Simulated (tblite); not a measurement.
Record of a relaxation.

C4H9OS (doublet state).
Bonds: C1–C2, C2–O3, O3–C4, C4–C5, C5–S6. Hydrogens: H7, H8, H9 on C1; H10, H11 on C2; H12, H13 on C4; H14, H15 on C5.

Computed with GFN2-xTB (tblite), gas phase: L-BFGS steps from a force-field or distance-geometry start until the largest atomic force falls under 0.01 eV/Å. 6 of its 89 geometries are shown.

Step 0: E = -555.3783 eV, largest atomic force 1.612 eV/Å
```
atom  x, y, z in Å  |  force x, y, z in eV/Å
C1     -2.157   -0.221    1.066   -0.643   0.169   0.437
C2     -0.966   -0.159    0.136    0.333  -0.036   0.976
O3      0.086    0.541    0.822    0.367  -0.126  -1.442
C4      1.177    0.870   -0.058   -0.285  -0.206   1.573
C5      1.993   -0.364   -0.495    0.083   0.541  -0.774
S6      1.563   -0.882   -2.226    0.320   0.153   1.226
H7     -2.992   -0.754    0.593    0.320   0.117   0.138
H8     -1.903   -0.711    2.013    0.024   0.008  -0.333
H9     -2.497    0.789    1.323    0.094  -0.192  -0.148
H10    -0.642   -1.186   -0.070    0.099   0.026  -0.263
H11    -1.239    0.349   -0.784    0.078   0.145  -0.298
H12     0.824    1.495   -0.871   -0.088  -0.113  -0.449
H13     1.831    1.494    0.571   -0.133  -0.084  -0.054
H14     3.058   -0.086   -0.461   -0.321  -0.179  -0.391
H15     1.862   -1.167    0.225   -0.248  -0.224  -0.197
```

Step 18: E = -555.5495 eV, largest atomic force 0.171 eV/Å
```
atom  x, y, z in Å  |  force x, y, z in eV/Å
C1     -2.154   -0.213    1.066    0.008  -0.020  -0.021
C2     -0.968   -0.159    0.119   -0.029   0.016  -0.032
O3      0.088    0.485    0.801    0.015   0.057  -0.026
C4      1.161    0.867   -0.001    0.149  -0.053  -0.066
C5      2.006   -0.337   -0.473    0.001   0.002  -0.005
S6      1.471   -0.940   -2.078    0.024  -0.064   0.032
H7     -2.977   -0.751    0.609   -0.039  -0.012  -0.016
H8     -1.859   -0.712    1.984   -0.019  -0.023   0.025
H9     -2.468    0.798    1.308   -0.037  -0.011   0.018
H10    -0.663   -1.174   -0.185   -0.041   0.059   0.003
H11    -1.222    0.406   -0.791   -0.010  -0.032   0.020
H12     0.824    1.440   -0.883    0.009  -0.054   0.113
H13     1.773    1.518    0.629    0.042  -0.015   0.015
H14     3.058   -0.060   -0.564   -0.062   0.055  -0.040
H15     1.923   -1.160    0.243   -0.012   0.097  -0.020
```

Step 35: E = -555.5869 eV, largest atomic force 0.066 eV/Å
```
atom  x, y, z in Å  |  force x, y, z in eV/Å
C1     -2.170   -0.233    1.038   -0.009   0.011  -0.022
C2     -1.006   -0.087    0.070   -0.028  -0.011   0.019
O3      0.085    0.445    0.789   -0.017  -0.002   0.019
C4      1.186    0.839    0.030   -0.008   0.011   0.015
C5      2.048   -0.335   -0.461   -0.003  -0.031  -0.017
S6      1.303   -1.263   -1.806   -0.011   0.008  -0.005
H7     -2.991   -0.767    0.568    0.030   0.005  -0.004
H8     -1.841   -0.777    1.921   -0.033   0.009  -0.057
H9     -2.515    0.751    1.346    0.002  -0.028   0.031
H10    -0.737   -1.070   -0.356    0.031   0.033   0.004
H11    -1.268    0.575   -0.770    0.003  -0.014   0.045
H12     0.878    1.458   -0.825   -0.005  -0.030  -0.031
H13     1.794    1.441    0.710    0.038   0.048  -0.012
H14     2.997    0.055   -0.831    0.006   0.005  -0.006
H15     2.233   -1.025    0.362    0.005  -0.015   0.023
```

Step 53: E = -555.5941 eV, largest atomic force 0.042 eV/Å
```
atom  x, y, z in Å  |  force x, y, z in eV/Å
C1     -2.171   -0.249    1.031    0.019  -0.005  -0.008
C2     -0.995   -0.054    0.090   -0.024  -0.001  -0.011
O3      0.099    0.472    0.809   -0.024  -0.003  -0.021
C4      1.190    0.845    0.021   -0.004   0.002  -0.001
C5      2.043   -0.345   -0.450   -0.005   0.010   0.021
S6      1.264   -1.315   -1.746    0.008  -0.006  -0.015
H7     -2.979   -0.751    0.505    0.007   0.033   0.025
H8     -1.870   -0.853    1.883    0.005   0.003  -0.017
H9     -2.521    0.715    1.395    0.008  -0.033   0.003
H10    -0.710   -1.020   -0.367    0.012   0.034   0.007
H11    -1.262    0.629   -0.731   -0.014  -0.017   0.006
H12     0.862    1.427   -0.853    0.009   0.000   0.003
H13     1.813    1.476    0.662   -0.004   0.008  -0.003
H14     2.980    0.037   -0.857    0.008  -0.003  -0.013
H15     2.253   -1.005    0.391   -0.001  -0.023   0.024
```

Step 70: E = -555.6010 eV, largest atomic force 0.031 eV/Å
```
atom  x, y, z in Å  |  force x, y, z in eV/Å
C1     -2.137   -0.290    1.034   -0.002   0.002   0.021
C2     -1.010    0.004    0.061   -0.024  -0.013  -0.005
O3      0.073    0.562    0.767   -0.007  -0.024  -0.019
C4      1.185    0.870   -0.020    0.008   0.002  -0.007
C5      2.021   -0.365   -0.397    0.006  -0.003   0.003
S6      1.261   -1.389   -1.664    0.011   0.007  -0.005
H7     -2.997   -0.680    0.497    0.008   0.009   0.007
H8     -1.815   -1.019    1.772    0.009   0.009  -0.011
H9     -2.416    0.624    1.552   -0.027  -0.007  -0.006
H10    -0.685   -0.928   -0.441   -0.012   0.014  -0.007
H11    -1.341    0.698   -0.729    0.006   0.001   0.027
H12     0.886    1.405   -0.933    0.002  -0.013  -0.004
H13     1.806    1.526    0.596    0.009   0.016   0.000
H14     2.978   -0.029   -0.798    0.006  -0.012   0.012
H15     2.187   -0.983    0.487    0.007   0.011  -0.006
```

Step 88: E = -555.6031 eV, largest atomic force 0.008 eV/Å
```
atom  x, y, z in Å  |  force x, y, z in eV/Å
C1     -2.135   -0.297    1.039   -0.001  -0.001   0.001
C2     -1.027    0.027    0.052   -0.001   0.002   0.001
O3      0.074    0.554    0.756    0.001   0.000  -0.004
C4      1.185    0.861   -0.034    0.001   0.002  -0.001
C5      2.035   -0.372   -0.384   -0.003   0.004   0.004
S6      1.291   -1.411   -1.647   -0.004  -0.002  -0.002
H7     -2.999   -0.686    0.509    0.004  -0.001  -0.004
H8     -1.792   -1.037    1.756    0.006   0.006   0.000
H9     -2.419    0.602    1.579   -0.001  -0.005   0.000
H10    -0.718   -0.885   -0.492   -0.002   0.005   0.001
H11    -1.371    0.755   -0.699    0.001  -0.003   0.000
H12     0.884    1.374   -0.959   -0.001  -0.001   0.001
H13     1.798    1.539    0.569    0.001  -0.001   0.001
H14     2.997   -0.039   -0.774   -0.002  -0.001   0.002
H15     2.191   -0.977    0.511    0.000  -0.003   0.000
```

**Question.** Summarise the path.

**Answer.** The energy falls by 21.69 kJ/mol from step 0 to step 88; nine tenths of that is first reached at step 31. It rises by more than 0.2 meV at step 30. The largest force goes from 1.612 to 0.008 eV/Å. Among the bonds C5–S6 changes most, from 1.857 to 1.797 Å; the atoms move by 0.355 Å rms after alignment.

**Question.** Follow the three bonds and two angles with the largest change from start to end.

**Answer.** 
```json
{"step": "0", "E above end (kJ/mol)": "21.69", "largest force (eV/Å)": "1.612", "C5–S6 (Å)": "1.857", "O3–C4 (Å)": "1.440", "C2–O3 (Å)": "1.438", "C5–C4–H12 (°)": "114.9", "S6–C5–H15 (°)": "112.6"}
{"step": "4", "E above end (kJ/mol)": "7.42", "largest force (eV/Å)": "0.231", "C5–S6 (Å)": "1.782", "O3–C4 (Å)": "1.394", "C2–O3 (Å)": "1.416", "C5–C4–H12 (°)": "110.7", "S6–C5–H15 (°)": "109.5"}
{"step": "8", "E above end (kJ/mol)": "6.51", "largest force (eV/Å)": "0.083", "C5–S6 (Å)": "1.798", "O3–C4 (Å)": "1.397", "C2–O3 (Å)": "1.417", "C5–C4–H12 (°)": "109.4", "S6–C5–H15 (°)": "107.6"}
{"step": "11", "E above end (kJ/mol)": "6.25", "largest force (eV/Å)": "0.093", "C5–S6 (Å)": "1.795", "O3–C4 (Å)": "1.396", "C2–O3 (Å)": "1.415", "C5–C4–H12 (°)": "109.1", "S6–C5–H15 (°)": "107.8"}
{"step": "15", "E above end (kJ/mol)": "5.71", "largest force (eV/Å)": "0.133", "C5–S6 (Å)": "1.796", "O3–C4 (Å)": "1.396", "C2–O3 (Å)": "1.414", "C5–C4–H12 (°)": "109.1", "S6–C5–H15 (°)": "107.7"}
{"step": "19", "E above end (kJ/mol)": "4.97", "largest force (eV/Å)": "0.163", "C5–S6 (Å)": "1.795", "O3–C4 (Å)": "1.393", "C2–O3 (Å)": "1.413", "C5–C4–H12 (°)": "109.3", "S6–C5–H15 (°)": "108.2"}
{"step": "23", "E above end (kJ/mol)": "4.21", "largest force (eV/Å)": "0.169", "C5–S6 (Å)": "1.796", "O3–C4 (Å)": "1.395", "C2–O3 (Å)": "1.415", "C5–C4–H12 (°)": "109.8", "S6–C5–H15 (°)": "108.3"}
{"step": "27", "E above end (kJ/mol)": "2.79", "largest force (eV/Å)": "0.218", "C5–S6 (Å)": "1.796", "O3–C4 (Å)": "1.394", "C2–O3 (Å)": "1.413", "C5–C4–H12 (°)": "109.0", "S6–C5–H15 (°)": "108.5"}
{"step": "31", "E above end (kJ/mol)": "1.93", "largest force (eV/Å)": "0.064", "C5–S6 (Å)": "1.796", "O3–C4 (Å)": "1.395", "C2–O3 (Å)": "1.412", "C5–C4–H12 (°)": "110.0", "S6–C5–H15 (°)": "108.1"}
{"step": "34", "E above end (kJ/mol)": "1.68", "largest force (eV/Å)": "0.076", "C5–S6 (Å)": "1.798", "O3–C4 (Å)": "1.395", "C2–O3 (Å)": "1.411", "C5–C4–H12 (°)": "109.9", "S6–C5–H15 (°)": "108.0"}
{"step": "38", "E above end (kJ/mol)": "1.42", "largest force (eV/Å)": "0.056", "C5–S6 (Å)": "1.795", "O3–C4 (Å)": "1.396", "C2–O3 (Å)": "1.411", "C5–C4–H12 (°)": "109.3", "S6–C5–H15 (°)": "108.1"}
{"step": "42", "E above end (kJ/mol)": "1.23", "largest force (eV/Å)": "0.050", "C5–S6 (Å)": "1.798", "O3–C4 (Å)": "1.396", "C2–O3 (Å)": "1.412", "C5–C4–H12 (°)": "109.0", "S6–C5–H15 (°)": "108.3"}
{"step": "46", "E above end (kJ/mol)": "1.08", "largest force (eV/Å)": "0.040", "C5–S6 (Å)": "1.796", "O3–C4 (Å)": "1.396", "C2–O3 (Å)": "1.411", "C5–C4–H12 (°)": "108.9", "S6–C5–H15 (°)": "108.4"}
{"step": "50", "E above end (kJ/mol)": "0.95", "largest force (eV/Å)": "0.043", "C5–S6 (Å)": "1.798", "O3–C4 (Å)": "1.396", "C2–O3 (Å)": "1.410", "C5–C4–H12 (°)": "108.9", "S6–C5–H15 (°)": "108.3"}
{"step": "54", "E above end (kJ/mol)": "0.85", "largest force (eV/Å)": "0.040", "C5–S6 (Å)": "1.796", "O3–C4 (Å)": "1.397", "C2–O3 (Å)": "1.410", "C5–C4–H12 (°)": "109.4", "S6–C5–H15 (°)": "108.2"}
{"step": "57", "E above end (kJ/mol)": "0.79", "largest force (eV/Å)": "0.039", "C5–S6 (Å)": "1.798", "O3–C4 (Å)": "1.397", "C2–O3 (Å)": "1.410", "C5–C4–H12 (°)": "109.6", "S6–C5–H15 (°)": "108.2"}
{"step": "61", "E above end (kJ/mol)": "0.60", "largest force (eV/Å)": "0.091", "C5–S6 (Å)": "1.799", "O3–C4 (Å)": "1.396", "C2–O3 (Å)": "1.409", "C5–C4–H12 (°)": "109.7", "S6–C5–H15 (°)": "108.3"}
{"step": "65", "E above end (kJ/mol)": "0.35", "largest force (eV/Å)": "0.066", "C5–S6 (Å)": "1.797", "O3–C4 (Å)": "1.397", "C2–O3 (Å)": "1.409", "C5–C4–H12 (°)": "109.5", "S6–C5–H15 (°)": "108.5"}
{"step": "69", "E above end (kJ/mol)": "0.22", "largest force (eV/Å)": "0.034", "C5–S6 (Å)": "1.798", "O3–C4 (Å)": "1.396", "C2–O3 (Å)": "1.409", "C5–C4–H12 (°)": "109.6", "S6–C5–H15 (°)": "108.2"}
{"step": "73", "E above end (kJ/mol)": "0.16", "largest force (eV/Å)": "0.031", "C5–S6 (Å)": "1.798", "O3–C4 (Å)": "1.397", "C2–O3 (Å)": "1.409", "C5–C4–H12 (°)": "109.5", "S6–C5–H15 (°)": "108.3"}
{"step": "77", "E above end (kJ/mol)": "0.11", "largest force (eV/Å)": "0.032", "C5–S6 (Å)": "1.798", "O3–C4 (Å)": "1.397", "C2–O3 (Å)": "1.409", "C5–C4–H12 (°)": "109.4", "S6–C5–H15 (°)": "108.4"}
{"step": "80", "E above end (kJ/mol)": "0.07", "largest force (eV/Å)": "0.032", "C5–S6 (Å)": "1.797", "O3–C4 (Å)": "1.398", "C2–O3 (Å)": "1.410", "C5–C4–H12 (°)": "109.5", "S6–C5–H15 (°)": "108.5"}
{"step": "84", "E above end (kJ/mol)": "0.02", "largest force (eV/Å)": "0.031", "C5–S6 (Å)": "1.798", "O3–C4 (Å)": "1.398", "C2–O3 (Å)": "1.410", "C5–C4–H12 (°)": "109.6", "S6–C5–H15 (°)": "108.4"}
{"step": "88", "E above end (kJ/mol)": "0.00", "largest force (eV/Å)": "0.008", "C5–S6 (Å)": "1.797", "O3–C4 (Å)": "1.397", "C2–O3 (Å)": "1.410", "C5–C4–H12 (°)": "109.5", "S6–C5–H15 (°)": "108.4"}
```

The cost below is that of the whole relaxation. On an Arm Neoverse V2 with one thread (shared host), this took 0.4 s wall.
